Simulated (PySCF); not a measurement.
Complexes of methylamine

Gas-phase complexes of methylamine, each in one structure from a short search with a few starts, optimised by PBE0-D3(BJ)/def2-SVPD or PBE0-D3(BJ)/def2-TZVPD; other ways of binding may lie lower. Energies in kcal/mol, wB97M-D3(BJ)/def2-TZVPD, counterpoise-corrected (PySCF): interaction is complex less parts frozen as they stand in it, binding adds what it costs to deform them. Contacts are written partner···methylamine; electrostatic, Pauli and orbital are terms of the uncorrected same energy, whose rest is dispersion or correlation.

2 other partners are left out, for which the search missed the form known or expected to bind best.

Frequency runs check only 2 of the 6 structures; these show no clear imaginary mode. 1 further partner within 0.25 kcal/mol of a listed one is not ranked.

Order these partners of methylamine by binding energy, strongest first: fluoromethane, hydrogen sulfide, sulfur dioxide, hydrogen fluoride, carbon dioxide, acetylene.

hydrogen fluoride (-14.0), sulfur dioxide (-9.0), acetylene (-4.1), hydrogen sulfide (-3.8), carbon dioxide (-3.5), fluoromethane (-2.5).
```
          partner  contact  distance (Å)  binding  interaction  electrostatic  Pauli  orbital
hydrogen fluoride    H···N          1.60    -14.0        -15.5          -26.8   29.8    -17.4
   sulfur dioxide    S···N          2.34     -9.0        -11.1          -42.0   64.0    -30.3
        acetylene    H···N          2.14     -4.1         -4.4           -8.0    8.0     -3.4
 hydrogen sulfide    H···N          2.02     -3.8         -4.1          -10.2   13.3     -5.9
   carbon dioxide    C···N          2.81     -3.5         -3.8           -7.4    6.7     -1.8
    fluoromethane    H···N          2.45     -2.5         -2.5           -3.6    3.4     -1.2
```

Cost: 9 timed runs behind this (inputs of 9 to 12 atoms) took 29 s to 10 min of wall time each (median 58 s), on one thread of various Arm Neoverse and Intel Xeon processors. The hosts were shared with other jobs.
